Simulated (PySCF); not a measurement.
Consider furan, `c1ccoc1` (C4H4O). Non-hydrogen atoms are numbered in `[cH:1]1[cH:2][cH:3][o:4][cH:5]1`. These are map numbers, not IUPAC locants.

Level of theory: ωB97X-D3(BJ)/def2-TZVP single points in PySCF, grid level 2; every species was optimised with PBE0-D3(BJ)/def2-SVP. Zero-point and thermal terms (298.15 K, 1 bar) come from unscaled PBE0-D3(BJ)/def2-SVP harmonic frequencies, with soft modes damped to free rotors in the entropy.

Q: Rank these of its sites by proton affinity, highest first.
A. O4 (ring oxygen)
B. C3 (aromatic carbon)
C. C1 (aromatic carbon)

A: B (834 kJ/mol), C (787 kJ/mol), A (705 kJ/mol).

Q: For C1 (aromatic carbon), what are ΔE (electronic) and ΔG(298 K) of removing the proton again?

A: ΔE = 808 and ΔG = 759 kJ/mol, beside ΔH = 787 kJ/mol. The protonated species is `C1=C[O+]=CC1`.

Q: Of those listed, which site of protonation is favoured in 1,4-dioxane (IEF-PCM), and by how much?

A: C3 (aromatic carbon), by 45 kJ/mol over C1 (aromatic carbon); the gas phase favours the same one.

Run time: the PySCF run behind this (9 atoms in its input) took 8.7 min of wall time on one thread of Arm Neoverse V1, with a peak memory of 0.7 GiB. The host was shared with other jobs.
